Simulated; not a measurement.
The volume per atom in a series of structures.

Cell A: SiC (3C, zinc blende, F-43m), 2 atoms in the cell, k-point mesh 14×14×14 on the run's own vectors.
```
CELL_PARAMETERS angstrom
      0.00000     2.18986     2.18986
      2.18986     0.00000     2.18986
      2.18986     2.18986     0.00000
ATOMIC_POSITIONS crystal
  Si 0.75000 0.75000 0.75000
  C  0.00000 0.00000 0.00000
```

Cell B: SiC (hexagonal-BN type, flat layers, P6₃/mmc), 4 atoms in the cell; this is a hypothetical structure built by hand, not one of SiC's known tetrahedral polytypes, k-point mesh 12×12×8 on the run's own vectors.
```yaml
crystal:
  lattice:
    - [3.16372, 0.00000, 0.00000]
    - [-1.58186, 2.73986, 0.00000]
    - [0.00000, 0.00000, 4.88296]
  atoms:
    - { symbol: Si, position: [0.33333, 0.66667, 0.25000] }
    - { symbol: C, position: [0.33333, 0.66667, 0.75000] }
    - { symbol: Si, position: [0.66667, 0.33333, 0.75000] }
    - { symbol: C, position: [0.66667, 0.33333, 0.25000] }
```

Cell C: SiC (rock salt, Fm-3m), 2 atoms in the cell; this is a structure built by hand that this text hasn't matched to a measured one, k-point mesh 14×14×14 on the run's own vectors.
```
CSi
1.0
    0.00000     2.02753     2.02753
    2.02753     0.00000     2.02753
    2.02753     2.02753     0.00000
Si C
1 1
Direct
  0.00000   0.00000   0.00000
  0.50000   0.50000   0.50000
```

Computed with an electronic-structure code (plane waves, PAW), the program's default PAW set. Each column's cells are at rest at that level. No structure search was made; lower ones may exist. The meshes named are those of the closing points.

Values (Å³):

| cell | PBE | r2SCAN (own geometry) |
|---|---|---|
| A | 10.50 | 10.33 |
| B | 10.58 | 10.49 |
| C | 8.33 | 8.17 |

With PBE the value is lowest for C and highest for B. With r2SCAN (own geometry) the value is lowest for C and highest for B.

The program is an electronic-structure code.
